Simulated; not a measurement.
CsCl-type TlBr

Computed with r²SCANh (PAW).

Settings: plane-wave cutoff 600 eV, 6×6×6 k mesh, scalar-relativistic PAW data made under PBE.

Cell: relaxed at this level.

```yaml
elastic constant C11: 42.2 GPa
elastic constant C12: 15.5 GPa
elastic constant C44: 8.47 GPa
Voigt–Reuss–Hill bulk modulus: 24.4 GPa
polycrystal shear modulus (Hill average): 10.2 GPa
young_modulus: 26.8 GPa
poisson_ratio: 0.317
```

Elastic constants are with the ions relaxed.

Spin–orbit coupling is not included; it can shift volumes and moduli of such heavy elements.

Computed values are for the static lattice.

The result took roughly 40 core-minutes.
